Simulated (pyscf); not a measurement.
NH₃ + HO–SiH(Cl)–Cl → H₂N–SiH(Cl)–Cl + H₂O, a four-centre exchange (singlet surface; H–N, O–Si broken, N–Si, H–O formed). PySCF, gas phase, ωB97X-D3(BJ)/def2-SVP geometries. Energies in kcal/mol from the separated reactants.

Small-basis levels: PySCF, no dispersion term, spherical d functions. AM1 to PM7: differences of heats of formation from MOPAC, which are fitted to 298 K values and so differ in kind from electronic energies by zero-point and thermal terms. Cost: rough CPU time at the saddle relative to B3LYP/6-31G*, from one job on a shared machine.

```csv
level,barrier,reaction energy,cost
HF/3-21G,11.8,+8.1,0.07
HF/6-31G*,43.7,+12.7,0.1
MP2/6-31G*,?,+12.6,0.1
SVWN5/6-31G*,4.5,+12.4,1
BP86/6-31G*,20.9,+13.1,2
B3LYP/LANL2DZ,9.1,+1.0,0.6
M06-2X/6-31G*,21.3,+12.2,2
B3LYP/6-311+G**,29.8,+8.1,2
PBE/def2-SVP,16.1,+11.0,2
B3LYP/def2-SVP,24.2,+11.5,1
PM3,?,+10.7,–
PM6,21.9,+5.9,–
ωB97M-D3(BJ)/def2-TZVP,?,+10.9,–
```

**Question.** Fill in the missing entries.

**Answer.** 
- MP2/6-31G*, barrier: 27.8
- PM3, barrier: 40.8
- ωB97M-D3(BJ)/def2-TZVP, barrier: 27.1

Against the last row the barrier runs from -22.6 (SVWN5/6-31G*) to +16.6 kcal/mol (HF/6-31G*). At SVWN5/6-31G* this geometry lies under one side, so the entry may be no barrier of that level: it is a single point on another level's saddle. ωB97M-D3(BJ)/def2-TZVP has limits of its own. On the reactant side the descent ends in an adduct with a N–Si contact, 6.9 kcal/mol under the separated species and 33.3 kcal/mol under the saddle at ωB97X-D3(BJ)/def2-TZVP. On the product side the descent ends in a complex (not fully relaxed), 6.8 kcal/mol under the separated species and 22.7 kcal/mol under the saddle at ωB97X-D3(BJ)/def2-TZVP. What is counted as formed (N–Si) is already present as a longer contact in the reactant adduct; forming that adduct is a step of its own. One saddle was located; it need not be the lowest between these sides.
